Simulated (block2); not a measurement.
# DMRG/ANO-RCC-MB run of BH3O (SMILES BO)

Aim: the vertical singlet–triplet gap of BH3O at DMRG/ANO-RCC-MB, from 2 runs. The job is set up through a Python script.

The results are computed with block2 0.5.4.

### Step 1. The structure to begin with

BH3O: 5 atoms, total charge 0, spin state singlet. SMILES: `BO`. The shape is that of a PBE0-D4/def2-TZVP optimisation. This is one conformer, not always the lowest.

Bond lengths: B1–O2 1.348 Å, B1–H3 1.196 Å, B1–H4 1.202 Å, O2–H5 0.961 Å. Angles: B1–O2–H5 113.5°, O2–B1–H3 116.8°, O2–B1–H4 120.7°, H3–B1–H4 122.5°.

### Step 2. The energy at DMRG/ANO-RCC-MB

block2_dmrg.py reads:

```python
import numpy as np
from pyscf import cc, dft, gto, mcscf, mp, scf
from pyblock2._pyscf.ao2mo import integrals as itg
from pyblock2.driver.core import DMRGDriver, SymmetryTypes

mol = gto.M(atom="""
B
O 1 1.347731
H 1 1.196215 2 116.80701
H 1 1.201722 3 122.5396 2 179.98489
H 2 0.960686 1 113.511 3 179.99798
""", basis="ano-rcc-mb", charge=0, verbose=3, max_memory=2000)
print("nao                      = %d" % (mol.nao))
mf = scf.RHF(mol)
mf.conv_tol = 1e-10
mf.max_cycle = 200
mf.kernel()
if not mf.converged:
    mf = mf.newton().run(mf.mo_coeff, mf.mo_occ)
print("reference energy         = %.10f" % (mf.e_tot))
# single-reference ladder for comparison
ref = mf
pt = mp.MP2(ref, frozen=2).run()
mycc = cc.CCSD(ref, frozen=2)
mycc.max_cycle = 150
mycc.kernel()
print(f"E(MP2)                   = {pt.e_tot:.10f}")
if mycc.converged:
    print("CCSD total energy        = %.10f" % (mycc.e_tot))
    print("E(CCSD(T))               = %.10f" % (mycc.e_tot + mycc.ccsd_t()))
    print(f"T1 diagnostic            = {mycc.get_t1_diagnostic():.4f}")
# a few density functionals on the same geometry and basis
ks = dft.RKS(mol, xc="revpbe").set(conv_tol=1e-9, verbose=3).run()
if ks.converged:
    print("E(revPBE)                = %.8f" % (ks.e_tot))
ks = dft.RKS(mol, xc="blyp").set(conv_tol=1e-9, verbose=3).run()
if ks.converged:
    print(f"E(BLYP)                  = {ks.e_tot:.8f}")
ks = dft.RKS(mol, xc="pbe").set(conv_tol=1e-9, verbose=3).run()
if ks.converged:
    print("E(PBE)                   = %.8f" % (ks.e_tot))
ks = dft.RKS(mol, xc="tpss").set(conv_tol=1e-9, verbose=3).run()
if ks.converged:
    print(f"E(TPSS)                  = {ks.e_tot:.8f}")
ncas, n_elec, spin, ecore, h1e, g2e, orb_sym = itg.get_rhf_integrals(mf, ncore=2, ncas=11, pg_symm=False, g2e_symm=1)
driver = DMRGDriver(scratch="./tmp", symm_type=SymmetryTypes.SU2, stack_mem=1500 << 20, n_threads=1)
# order the orbitals along the chain
idx = driver.orbital_reordering(h1e, g2e, method="fiedler")
print("orbital order:", idx.tolist())
h1e = h1e[np.ix_(idx, idx)]
g2e = g2e[np.ix_(idx, idx, idx, idx)]
orb_sym = np.array(orb_sym)[idx]
driver.initialize_system(n_sites=ncas, n_elec=n_elec, spin=spin, orb_sym=orb_sym)
mpo = driver.get_qc_mpo(h1e=h1e, g2e=g2e, ecore=ecore, iprint=1)
ket = driver.get_random_mps(tag="GS", bond_dim=50, nroots=1)
bond_dims = [50] * 2 + [75] * 2 + [100] * 4
noises = [0.0001] * 2 + [0.0001] * 2 + [1e-05] * 4 + [0]
thrds = [1e-09] * 8
e = driver.dmrg(mpo, ket, n_sweeps=14, tol=1e-06, bond_dims=bond_dims, noises=noises, thrds=thrds, iprint=1)
ms, dws, es = driver.get_dmrg_results()
print("discarded weight         = %.3e" % (dws[-1]))
print("total energy             = %.10f" % (e))
dm1 = driver.get_1pdm(ket)
print("natural occupations      =", np.round(np.linalg.eigvalsh(dm1)[::-1], 5).tolist())
c_act = mf.mo_coeff[:, 2:13][:, idx]
dm_ao = c_act @ dm1 @ c_act.T + 2 * mf.mo_coeff[:, :2] @ mf.mo_coeff[:, :2].T
print("dipole moment (debye)    =", np.round(scf.hf.dip_moment(mol, dm_ao, verbose=0), 4).tolist())
print(f"largest bipartite entropy = {max(driver.get_bipartite_entanglement(ket)):.4f}")
# exact diagonalisation in the same space
ci = mcscf.CASCI(mf, 11, (6, 6))
ci.fix_spin_(ss=0)
ci.fcisolver.conv_tol = 1e-10
ci.fcisolver.max_cycle = 200
ci.kernel()
print("FCI energy               = %.10f" % (ci.e_tot))
```

On the command line:

```console
$ python block2_dmrg.py
```

Log:

```text
nao                      = 13
converged SCF energy = -101.199336306
reference energy         = -101.1993363060
E(RMP2) = -101.27728643618  E_corr = -0.0779501301803404
E(SCS-RMP2) = -101.28185953611  E_corr = -0.0825232301104738
E(CCSD) = -101.2962731111047  E_corr = -0.09693680510518979
E(MP2)                   = -101.2772864362
CCSD total energy        = -101.2962731111
CCSD(T) correction = -0.00265313097503623
E(CCSD(T))               = -101.2989262421
T1 diagnostic            = 0.0202
converged SCF energy = -101.764282607819
E(revPBE)                = -101.76428261
converged SCF energy = -101.766574795746
E(BLYP)                  = -101.76657480
converged SCF energy = -101.667469298582
E(PBE)                   = -101.66746930
converged SCF energy = -101.813983210449
E(TPSS)                  = -101.81398321
orbital order: [9, 5, 10, 8, 3, 2, 1, 7, 0, 4, 6]
integral symmetrize error =  0.0
integral cutoff error =  0.0
mpo terms =       8780

Build MPO | Nsites =    11 | Nterms =       8780 | Algorithm = FastBIP | Cutoff = 1.00e-20
 Site =     0 /    11 .. Mmpo =    14 DW = 0.00e+00 NNZ =       14 SPT = 0.0000 Tmvc = 0.001 T = 0.003
 Site =     1 /    11 .. Mmpo =    44 DW = 0.00e+00 NNZ =      192 SPT = 0.6883 Tmvc = 0.001 T = 0.004
 Site =     2 /    11 .. Mmpo =    66 DW = 0.00e+00 NNZ =      382 SPT = 0.8685 Tmvc = 0.001 T = 0.004
 Site =     3 /    11 .. Mmpo =    96 DW = 0.00e+00 NNZ =      642 SPT = 0.8987 Tmvc = 0.001 T = 0.005
 Site =     4 /    11 .. Mmpo =   134 DW = 0.00e+00 NNZ =      912 SPT = 0.9291 Tmvc = 0.001 T = 0.005
 Site =     5 /    11 .. Mmpo =   134 DW = 0.00e+00 NNZ =     3970 SPT = 0.7789 Tmvc = 0.001 T = 0.009
 Site =     6 /    11 .. Mmpo =    96 DW = 0.00e+00 NNZ =      924 SPT = 0.9282 Tmvc = 0.001 T = 0.003
 Site =     7 /    11 .. Mmpo =    66 DW = 0.00e+00 NNZ =      648 SPT = 0.8977 Tmvc = 0.000 T = 0.002
 Site =     8 /    11 .. Mmpo =    44 DW = 0.00e+00 NNZ =      388 SPT = 0.8664 Tmvc = 0.000 T = 0.001
 Site =     9 /    11 .. Mmpo =    14 DW = 0.00e+00 NNZ =      176 SPT = 0.7143 Tmvc = 0.000 T = 0.001
 Site =    10 /    11 .. Mmpo =     1 DW = 0.00e+00 NNZ =       14 SPT = 0.0000 Tmvc = 0.000 T = 0.000
Ttotal =      0.038 Tmvc-total = 0.008 MPO bond dimension =   134 MaxDW = 0.00e+00
NNZ =         8262 SIZE =        63424 SPT = 0.8697

Rank =     0 Ttotal =      0.039 MPO method = FastBipartite bond dimension =     134 NNZ =         8262 SIZE =        63424 SPT = 0.8697

Sweep =    0 | Direction =  forward | Bond dimension =   50 | Noise =  1.00e-04 | Dav threshold =  1.00e-09
Time elapsed =      1.082 | E =    -101.2659668072 | DW = 2.15422e-05

Sweep =    1 | Direction = backward | Bond dimension =   50 | Noise =  1.00e-04 | Dav threshold =  1.00e-09
Time elapsed =      1.741 | E =    -101.2984984735 | DE = -3.25e-02 | DW = 3.19215e-05

Sweep =    2 | Direction =  forward | Bond dimension =   75 | Noise =  1.00e-04 | Dav threshold =  1.00e-09
Time elapsed =      2.628 | E =    -101.2989543444 | DE = -4.56e-04 | DW = 8.17337e-06

Sweep =    3 | Direction = backward | Bond dimension =   75 | Noise =  1.00e-04 | Dav threshold =  1.00e-09
Time elapsed =      3.671 | E =    -101.2990935119 | DE = -1.39e-04 | DW = 1.54201e-05

Sweep =    4 | Direction =  forward | Bond dimension =  100 | Noise =  1.00e-05 | Dav threshold =  1.00e-09
Time elapsed =      5.031 | E =    -101.2991635775 | DE = -7.01e-05 | DW = 4.69002e-06

Sweep =    5 | Direction = backward | Bond dimension =  100 | Noise =  1.00e-05 | Dav threshold =  1.00e-09
Time elapsed =      6.548 | E =    -101.2991816681 | DE = -1.81e-05 | DW = 6.66902e-06

Sweep =    6 | Direction =  forward | Bond dimension =  100 | Noise =  1.00e-05 | Dav threshold =  1.00e-09
Time elapsed =      8.085 | E =    -101.2991819176 | DE = -2.50e-07 | DW = 6.11609e-06

Sweep =    7 | Direction = backward | Bond dimension =  100 | Noise =  1.00e-05 | Dav threshold =  1.00e-09
Time elapsed =      9.587 | E =    -101.2991821381 | DE = -2.20e-07 | DW = 6.72544e-06

Sweep =    8 | Direction =  forward | Bond dimension =  100 | Noise =  0.00e+00 | Dav threshold =  1.00e-07
Time elapsed =     10.823 | E =    -101.2991821316 | DE = 6.42e-09 | DW = 5.92161e-06

discarded weight         = 5.922e-06
total energy             = -101.2991821316
natural occupations      = [1.99698, 1.98506, 1.98077, 1.97768, 1.97272, 1.96763, 0.03568, 0.02562, 0.02393, 0.01793, 0.016]
dipole moment (debye)    = [0.7993, 0.0001, -1.7757]
largest bipartite entropy = 0.2389
CASCI E = -101.299194974290  E(CI) = -37.6018979594807  S^2 = 0.0000000
FCI energy               = -101.2991949743
```

It took 26 s on 1 thread of Arm Neoverse N1, shared host; peak memory 0.3 GiB.

### Step 3. The triplet: a single-point energy at DMRG/ANO-RCC-MB

run_dmrg.py reads:

```python
import numpy as np
from pyscf import cc, dft, gto, mcscf, mp, scf
from pyblock2._pyscf.ao2mo import integrals as itg
from pyblock2.driver.core import DMRGDriver, SymmetryTypes

mol = gto.M(atom="""
B     -0.226600    -0.352800     0.074700
O      0.413500     0.801800     0.345900
H     -0.820300    -0.865500     0.977800
H     -0.190600    -0.828900    -1.028100
H      0.874000     1.171800    -0.411700
""", basis="ano-rcc-mb", charge=0, spin=2, verbose=3, max_memory=2000)
print("basis functions = %d" % (mol.nao))
mf = scf.ROHF(mol)
mf.conv_tol = 1e-10
mf.max_cycle = 200
mf.kernel()
if not mf.converged:
    mf = mf.newton().run(mf.mo_coeff, mf.mo_occ)
print("E(SCF) = %.10f" % (mf.e_tot))
ref = scf.UHF(mol).run(mf.make_rdm1(), conv_tol=1e-10)
pt = mp.MP2(ref, frozen=2).run()
mycc = cc.CCSD(ref, frozen=2)
mycc.max_cycle = 150
mycc.kernel()
print(f"E(MP2) = {pt.e_tot:.10f}")
if mycc.converged:
    print("E(CCSD) = %.10f" % (mycc.e_tot))
    print(f"CCSD(T) total energy = {mycc.e_tot + mycc.ccsd_t():.10f}")
ks = dft.UKS(mol, xc="revpbe").set(conv_tol=1e-9, verbose=3).run(mf.make_rdm1())
if ks.converged:
    print("E(revPBE) = %.8f" % (ks.e_tot))
ks = dft.UKS(mol, xc="blyp").set(conv_tol=1e-9, verbose=3).run(mf.make_rdm1())
if ks.converged:
    print("E(BLYP) = %.8f" % (ks.e_tot))
ks = dft.UKS(mol, xc="pbe").set(conv_tol=1e-9, verbose=3).run(mf.make_rdm1())
if ks.converged:
    print(f"E(PBE) = {ks.e_tot:.8f}")
ks = dft.UKS(mol, xc="tpss").set(conv_tol=1e-9, verbose=3).run(mf.make_rdm1())
if ks.converged:
    print(f"E(TPSS) = {ks.e_tot:.8f}")
ncas, n_elec, spin, ecore, h1e, g2e, orb_sym = itg.get_rhf_integrals(mf, ncore=2, ncas=11, pg_symm=False, g2e_symm=1)
drv = DMRGDriver(scratch="./tmp", symm_type=SymmetryTypes.SU2, stack_mem=1500 << 20, n_threads=1)
idx = drv.orbital_reordering(h1e, g2e, method="fiedler")
print("orbital order:", idx.tolist())
h1e = h1e[np.ix_(idx, idx)]
g2e = g2e[np.ix_(idx, idx, idx, idx)]
orb_sym = np.array(orb_sym)[idx]
drv.initialize_system(n_sites=ncas, n_elec=n_elec, spin=spin, orb_sym=orb_sym)
mpo = drv.get_qc_mpo(h1e=h1e, g2e=g2e, ecore=ecore, iprint=0)
occs = np.array([1.9] * 5 + [1.0] * 2 + [0.1] * 4)[idx]
mps = drv.get_random_mps(tag="GS", bond_dim=25, nroots=1, occs=occs)
bond_dims = [25] * 2 + [50] * 3 + [75] * 4 + [100] * 2
noises = [0.001] * 2 + [0.0001] * 3 + [0.0001] * 4 + [1e-05] * 2 + [0]
thrds = [1e-08] * 11
e = drv.dmrg(mpo, mps, n_sweeps=17, tol=1e-06, bond_dims=bond_dims, noises=noises, thrds=thrds, iprint=1)
ms, dws, es = drv.get_dmrg_results()
print("max discarded weight = %.3e" % (dws[-1]))
print("final energy = %.10f" % (e))
dm1 = drv.get_1pdm(mps)
print("natural occupations =", np.round(np.linalg.eigvalsh(dm1)[::-1], 5).tolist())
c_act = mf.mo_coeff[:, 2:13][:, idx]
dm_ao = c_act @ dm1 @ c_act.T + 2 * mf.mo_coeff[:, :2] @ mf.mo_coeff[:, :2].T
print("dipole moment (debye) =", np.round(scf.hf.dip_moment(mol, dm_ao, verbose=0), 4).tolist())
print(f"max block entropy = {max(drv.get_bipartite_entanglement(mps)):.4f}")
csf, coef = drv.get_csf_coefficients(mps, cutoff=0.08, iprint=1)
print("leading coefficient squared = %.4f" % (np.max(np.abs(coef)) ** 2))
ci = mcscf.CASCI(mf, 11, (7, 5))
ci.fix_spin_(ss=2)
ci.fcisolver.conv_tol = 1e-10
ci.fcisolver.max_cycle = 200
ci.kernel()
print("exact diagonalisation = %.10f" % (ci.e_tot))
```

On the command line:

```console
$ python run_dmrg.py
```

Log:

```text
basis functions = 13
converged SCF energy = -100.957613851961
E(SCF) = -100.9576138520
converged SCF energy = -100.960449173409  <S^2> = 2.0079288  2S+1 = 3.0052812
E(UMP2) = -101.033712358387  E_corr = -0.0732631849781353
E(SCS-UMP2) = -101.033668029131  E_corr = -0.0732188557217676
E(UCCSD) = -101.055427130411  E_corr = -0.09497795700198922
E(MP2) = -101.0337123584
E(CCSD) = -101.0554271304
UCCSD(T) correction = -0.00190225278699471
CCSD(T) total energy = -101.0573293832

WARN: HOMO -0.099490956307717 >= LUMO -0.298301378975282

WARN: HOMO -0.0996516363087427 >= LUMO -0.30544376471425

WARN: HOMO -0.0989701332726514 >= LUMO -0.304197859508308

WARN: HOMO -0.100391960790425 >= LUMO -0.30745372415898

WARN: HOMO -0.100580810859789 >= LUMO -0.307673294267842

WARN: HOMO -0.100602675093146 >= LUMO -0.307699263872037

WARN: HOMO -0.10055168925493 >= LUMO -0.307640997477471

WARN: HOMO -0.100563417565354 >= LUMO -0.307640413839668

WARN: HOMO -0.100559101622855 >= LUMO -0.307639424589037

WARN: HOMO -0.100559221561918 >= LUMO -0.30763945492496

converged SCF energy = -101.554912131944  <S^2> = 2.0006024  2S+1 = 3.0004016
E(revPBE) = -101.55491213

WARN: HOMO -0.0949843818836734 >= LUMO -0.296441207291967

WARN: HOMO -0.0953268745840599 >= LUMO -0.302637752172686

WARN: HOMO -0.0950567425888084 >= LUMO -0.301751052544466

WARN: HOMO -0.096038565770776 >= LUMO -0.304337589523017

WARN: HOMO -0.0962714003393804 >= LUMO -0.304502955517433

WARN: HOMO -0.09634218953783 >= LUMO -0.304527784201717

WARN: HOMO -0.0962945161337643 >= LUMO -0.304470746654702

WARN: HOMO -0.0963045705451225 >= LUMO -0.304467904592504

WARN: HOMO -0.0963007530973951 >= LUMO -0.304466933920245

WARN: HOMO -0.0963009237894837 >= LUMO -0.304467151171597

converged SCF energy = -101.556167620919  <S^2> = 2.0006316  2S+1 = 3.0004211
E(BLYP) = -101.55616762

WARN: HOMO -0.100936077204314 >= LUMO -0.298555831511824

WARN: HOMO -0.0986062728193269 >= LUMO -0.305213004463948

WARN: HOMO -0.0984443519231381 >= LUMO -0.303690002776263

WARN: HOMO -0.100333973178301 >= LUMO -0.306812765230926

WARN: HOMO -0.10047747083644 >= LUMO -0.307009200599978

WARN: HOMO -0.100448339971876 >= LUMO -0.307023291334748

WARN: HOMO -0.100399150995553 >= LUMO -0.306971353350605

WARN: HOMO -0.100413847034489 >= LUMO -0.306970341474102

WARN: HOMO -0.100409843306257 >= LUMO -0.306969152320595

WARN: HOMO -0.100409930604863 >= LUMO -0.306969240694428

converged SCF energy = -101.459621929234  <S^2> = 2.0005545  2S+1 = 3.0003697
E(PBE) = -101.45962193

WARN: HOMO -0.10643859665163 >= LUMO -0.29893800428241

WARN: HOMO -0.107716293275264 >= LUMO -0.310135112094571

WARN: HOMO -0.106570225764513 >= LUMO -0.304189613657852

WARN: HOMO -0.107182896155688 >= LUMO -0.30652556609157

WARN: HOMO -0.107357354664124 >= LUMO -0.30668805974932

WARN: HOMO -0.107391912709402 >= LUMO -0.306670184659576

WARN: HOMO -0.107345885565785 >= LUMO -0.306590753375562

WARN: HOMO -0.107352279672316 >= LUMO -0.306589236005088

WARN: HOMO -0.107349497834887 >= LUMO -0.306590523161924

converged SCF energy = -101.601222178235  <S^2> = 2.0010386  2S+1 = 3.0006923
E(TPSS) = -101.60122218
orbital order: [9, 5, 10, 4, 8, 2, 7, 1, 0, 3, 6]

Sweep =    0 | Direction =  forward | Bond dimension =   25 | Noise =  1.00e-03 | Dav threshold =  1.00e-08
Time elapsed =      0.331 | E =    -101.0332164375 | DW = 5.04578e-05

Sweep =    1 | Direction = backward | Bond dimension =   25 | Noise =  1.00e-03 | Dav threshold =  1.00e-08
Time elapsed =      0.672 | E =    -101.0465607411 | DE = -1.33e-02 | DW = 8.83919e-04

Sweep =    2 | Direction =  forward | Bond dimension =   50 | Noise =  1.00e-04 | Dav threshold =  1.00e-08
Time elapsed =      1.257 | E =    -101.0550744448 | DE = -8.51e-03 | DW = 4.14930e-05

Sweep =    3 | Direction = backward | Bond dimension =   50 | Noise =  1.00e-04 | Dav threshold =  1.00e-08
Time elapsed =      1.962 | E =    -101.0565440028 | DE = -1.47e-03 | DW = 1.95295e-04

Sweep =    4 | Direction =  forward | Bond dimension =   50 | Noise =  1.00e-04 | Dav threshold =  1.00e-08
Time elapsed =      2.672 | E =    -101.0567253212 | DE = -1.81e-04 | DW = 2.02356e-04

Sweep =    5 | Direction = backward | Bond dimension =   75 | Noise =  1.00e-04 | Dav threshold =  1.00e-08
Time elapsed =      3.605 | E =    -101.0574813249 | DE = -7.56e-04 | DW = 7.27040e-05

Sweep =    6 | Direction =  forward | Bond dimension =   75 | Noise =  1.00e-04 | Dav threshold =  1.00e-08
Time elapsed =      4.822 | E =    -101.0575763386 | DE = -9.50e-05 | DW = 6.82821e-05

Sweep =    7 | Direction = backward | Bond dimension =   75 | Noise =  1.00e-04 | Dav threshold =  1.00e-08
Time elapsed =      5.963 | E =    -101.0576460685 | DE = -6.97e-05 | DW = 7.96289e-05

Sweep =    8 | Direction =  forward | Bond dimension =   75 | Noise =  1.00e-04 | Dav threshold =  1.00e-08
Time elapsed =      7.125 | E =    -101.0576460678 | DE = 7.52e-10 | DW = 7.02820e-05

Sweep =    9 | Direction = backward | Bond dimension =  100 | Noise =  1.00e-05 | Dav threshold =  1.00e-08
Time elapsed =      8.625 | E =    -101.0577926442 | DE = -1.47e-04 | DW = 3.02291e-05

Sweep =   10 | Direction =  forward | Bond dimension =  100 | Noise =  1.00e-05 | Dav threshold =  1.00e-08
Time elapsed =     10.353 | E =    -101.0577926458 | DE = -1.51e-09 | DW = 2.95253e-05

Sweep =   11 | Direction = backward | Bond dimension =  100 | Noise =  0.00e+00 | Dav threshold =  1.00e-07
Time elapsed =     11.785 | E =    -101.0578037285 | DE = -1.11e-05 | DW = 2.91655e-05

Sweep =   12 | Direction =  forward | Bond dimension =  100 | Noise =  0.00e+00 | Dav threshold =  1.00e-07
Time elapsed =     13.235 | E =    -101.0578037007 | DE = 2.78e-08 | DW = 2.91140e-05

max discarded weight = 2.911e-05
final energy = -101.0578037007
natural occupations = [1.99128, 1.98674, 1.97466, 1.967, 1.96274, 1.01863, 1.01162, 0.02978, 0.02398, 0.02043, 0.01315]
dipole moment (debye) = [1.0893, 0.9792, -1.576]
max block entropy = 0.3674
mps center changed (temporarily)
DTRIE T =      0.002
Number of CSF =          1 (cutoff =      0.08)
Sum of weights of included CSF =    0.925490298221750

CSF          0 0-02020222-  =   -0.962024063223862
leading coefficient squared = 0.9255
CASCI E = -101.057928081538  E(CI) = -37.3609133337742  S^2 = 2.0000000
exact diagonalisation = -101.0579280815
```

Run time: 31 s. Hardware: 1 thread of Arm Neoverse N1, shared host; peak memory 0.29 GiB.

### Step 4. Results

At DMRG/ANO-RCC-MB, 2 core orbitals frozen:

| quantity | value |
| --- | --- |
| run 1, DMRG/ANO-RCC-MB: total energy | -101.29918 Eh |
| run 1, DMRG/ANO-RCC-MB: dipole moment (of the density that the program reports) | 1.95 D |
| run 1, DMRG/ANO-RCC-MB: T1 diagnostic of the CCSD step | 0.020 |
| triplet: total energy | -101.05780 Eh |
| triplet: dipole moment (of the density that the program reports) | 2.15 D |
| vertical energy of the triplet above the singlet | 6.568 eV |

**Reading.** At this shape the triplet lies 6.57 eV (634 kJ/mol) above the singlet. In a minimal basis such a difference can be off by several eV, whatever the method. The basis (run 1, DMRG/ANO-RCC-MB) was made for a relativistic Hamiltonian, but the run is non-relativistic. The basis (triplet) was made for a relativistic Hamiltonian, but the run is non-relativistic.
